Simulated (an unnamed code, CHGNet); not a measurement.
# TlSe (I4/mcm, No. 140): properties by level of theory

```json
[
 {"level (code)": "LDA (unnamed code)", "lattice parameter a (Å)": "7.807", "lattice parameter c (Å)": "[?]"},
 {"level (code)": "PBE-D3(BJ) (unnamed code)", "lattice parameter a (Å)": "8.005", "lattice parameter c (Å)": "[?]"}
]
```

Problem. Some entries are withheld; supply them.

Solution. 
- LDA (unnamed code), lattice parameter c (Å): 6.880
- PBE-D3(BJ) (unnamed code), lattice parameter c (Å): 7.038

In the PBE-D3(BJ) run an interatomic distance lies near a switch of the dispersion term, which can move the relaxed cell.

The unnamed code's density-functional and Hartree–Fock values are scalar-relativistic unless marked +SOC, with PAW data made under PBE.

Static lattice: no zero-point or thermal effects.
